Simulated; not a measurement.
CH6OSi+: structure from calculated spectroscopic constants

These gas-phase data were calculated for one isomer of CH6OSi+ at B3LYP-D3(BJ)/def2-SVP (harmonic, unscaled wavenumbers; equilibrium rotational constants with average atomic masses):

```
rotational constants            : 17.15, 6.148, 4.837 GHz
all wavenumbers above 1500 cm⁻¹ : 3771, 3686, 3141, 3119, 3022, 2225, 1605
```

Candidates:

(1) the doublet with the links of `[CH2][SiH2][OH2+]`
(2) the doublet with the links of `C[SiH][OH2+]`

Q: Assign the data to one candidate and say why.

A: Candidate (2). 1 mode lies between 2000 and 2380 cm⁻¹, one for each Si–H bond, while (1) has 2.

The same quantities for all candidates:

```
     rotational constants (GHz)               wavenumbers above 1500 cm⁻¹  E above the lowest, B3LYP-D3(BJ)/def2-SVP (kcal/mol)
(1)         17.17, 5.982, 4.982  3780, 3693, 3242, 3134, 2344, 2314, 1603                                                  10.4
(2)         17.15, 6.148, 4.837  3771, 3686, 3141, 3119, 3022, 2225, 1605                                                   0.0
```

Each candidate is one conformer. Open shells are spin-unrestricted. Programs: an electronic-structure code.

Cost: 4 timed runs behind this (inputs of 9 atoms) took 18 to 64 s of wall time each, on one thread of Intel Xeon 6975P-C (Granite Rapids). Launch command: `dft run input.yaml --threads 1 --pin off --max-ram 2610MiB --events-out events.jsonl --progress --plain --runs-dir runs`. The hosts were shared, and the program was a development build.
